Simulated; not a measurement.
Molecular dynamics of H6N, charge +1

Input file:

```yaml
crystal:
  periodic: [false, false, false]
  atoms:
    - { symbol: "N", position_ang: [0.033155, -0.023569, -0.817303] }
    - { symbol: H, position_ang: [-0.602407, -0.751202, -1.168352] }
    - { symbol: H, position_ang: [0.993561, -0.237667, -1.114668] }
    - { symbol: H, position_ang: [-0.011542, 0.008209, 0.21909] }
    - { symbol: H, position_ang: [-0.247414, 0.887259, -1.20248] }
    - { symbol: H, position_ang: [-0.140712, -0.319489, 2.05161] }
    - { symbol: H, position_ang: [-0.024542, 0.43646, 2.032103] }
total_charge: 1
basis:
  gaussian: { orbitals: cc-pVDZ }
hamiltonian:
  xc: pbe0
  dispersion: d4
md:
  timestep: 0.5
  n_steps: 400
  ensemble: nve
  temperature: 500.0
  initial_velocities: maxwell_boltzmann
  seed: 447939
```

Command:

```bash
$ dft run input.yaml --threads 1 --pin off --max-ram 2048MiB --backend cpu --events-out ev --progress --plain --runs-dir out
```

It starts from a relaxed structure.

Output, in part (step lines, the closing report, with atoms numbered from 0):

```
md step     0: t =     0.00 fs  T =   500.0 K  F+E_penalty+E_count = -1578.31787606 eV  E_kin = 0.323150 eV  conserved = -1577.99472607 eV  (19 SCF iters)
md step     1: t =     0.50 fs  T =   478.8 K  F+E_penalty+E_count = -1578.30383056 eV  E_kin = 0.309437 eV  conserved = -1577.99439341 eV  (19 SCF iters)
md step     2: t =     1.00 fs  T =   423.1 K  F+E_penalty+E_count = -1578.26705701 eV  E_kin = 0.273466 eV  conserved = -1577.99359098 eV  (19 SCF iters)
md step     3: t =     1.50 fs  T =   351.8 K  F+E_penalty+E_count = -1578.22005684 eV  E_kin = 0.227394 eV  conserved = -1577.99266323 eV  (20 SCF iters)
md step     4: t =     2.00 fs  T =   287.0 K  F+E_penalty+E_count = -1578.17740922 eV  E_kin = 0.185466 eV  conserved = -1577.99194343 eV  (20 SCF iters)
md step     5: t =     2.50 fs  T =   245.8 K  F+E_penalty+E_count = -1578.15049974 eV  E_kin = 0.158852 eV  conserved = -1577.99164731 eV  (20 SCF iters)
md step     6: t =     3.00 fs  T =   235.5 K  F+E_penalty+E_count = -1578.14405521 eV  E_kin = 0.152233 eV  conserved = -1577.99182182 eV  (20 SCF iters)
md step     7: t =     3.50 fs  T =   252.2 K  F+E_penalty+E_count = -1578.15533449 eV  E_kin = 0.162977 eV  conserved = -1577.99235740 eV  (20 SCF iters)
[... lines left out ...]
md step   397: t =   198.50 fs  T =   330.6 K  F+E_penalty+E_count = -1578.20778256 eV  E_kin = 0.213697 eV  conserved = -1577.99408563 eV  (20 SCF iters)
md step   398: t =   199.00 fs  T =   308.4 K  F+E_penalty+E_count = -1578.19314305 eV  E_kin = 0.199349 eV  conserved = -1577.99379388 eV  (19 SCF iters)
md step   399: t =   199.50 fs  T =   265.8 K  F+E_penalty+E_count = -1578.16508734 eV  E_kin = 0.171818 eV  conserved = -1577.99326931 eV  (20 SCF iters)
md step   400: t =   200.00 fs  T =   214.9 K  F+E_penalty+E_count = -1578.13151319 eV  E_kin = 0.138866 eV  conserved = -1577.99264719 eV  (20 SCF iters)
Total energy: -1578.13153277 eV, -57.9952641333 hartree
Atom 0 at     0.046363    -0.017143    -0.831380 Å, force     0.611615    -2.303445     0.527988 eV/Å
Atom 1 at    -0.935419     0.084767    -1.090493 Å, force    -0.252934     0.560397    -0.028515 eV/Å
Atom 2 at     0.302609    -1.025342    -1.136534 Å, force    -0.048292     1.913982     0.669943 eV/Å
Atom 3 at     0.181840     0.108316     0.198811 Å, force    -0.523834    -0.489566    -0.354568 eV/Å
Atom 4 at     0.665633     0.675220    -1.237625 Å, force     0.133273     0.303514    -0.859204 eV/Å
Atom 5 at    -0.559551     0.032260     2.302427 Å, force    -0.076936     0.007993    -0.092039 eV/Å
Atom 6 at     0.128294     0.059059     1.976324 Å, force     0.157108     0.007125     0.136395 eV/Å
Dipole moment:     0.004989    -0.037945    -0.324807 e Å
```

The steps, from the saved trajectory:

```tsv
time (fs)	T (K)	potential energy less start (eV)	conserved less start (meV/atom)
0.0	500	0.000	0.00
6.5	239	0.171	0.33
13.0	220	0.183	0.34
19.5	389	0.072	0.05
26.0	219	0.185	0.38
32.5	264	0.154	0.25
39.0	324	0.115	0.17
45.5	180	0.209	0.37
52.0	266	0.153	0.20
58.5	340	0.105	0.30
65.0	251	0.163	0.28
71.5	298	0.132	0.21
78.0	257	0.160	0.41
84.5	314	0.121	0.16
91.0	324	0.116	0.28
97.5	267	0.154	0.41
104.0	253	0.161	0.13
110.5	202	0.195	0.35
117.0	325	0.115	0.31
123.5	289	0.138	0.19
130.0	250	0.164	0.33
136.5	341	0.104	0.18
143.0	249	0.164	0.28
149.5	316	0.121	0.24
156.0	368	0.085	0.07
162.5	149	0.230	0.39
169.0	283	0.141	0.12
175.5	387	0.073	0.06
182.0	169	0.217	0.44
188.5	346	0.100	0.05
195.0	303	0.128	0.16
```

All steps were run. The conserved energy stayed within 0.47 meV per atom of its start (net change 0.3 meV per atom), so the integration is sound. The temperature averaged 0.55 of the 500 K drawn at the start: a run that starts near a minimum puts about half its kinetic energy into the potential. A run of 0.2 ps of so small a system gives no equilibrium averages. Limits of this set-up: the dipole of an ion depends on the origin.

The same pairs are bonded in the first frame and the last. Pairs count as bonded within 1.25 times the sum of covalent radii (0.12 Å more for H–H).

Last frame:

```xyz
7
Properties=species:S:1:pos:R:3
N 0.046 -0.017 -0.831
H -0.935 0.085 -1.091
H 0.303 -1.025 -1.137
H 0.182 0.108 0.199
H 0.666 0.675 -1.238
H -0.560 0.032 2.302
H 0.128 0.059 1.976
```

Run time: 4 min on 1 thread of Arm Neoverse V1 (shared host), peak memory 0.08 GiB.
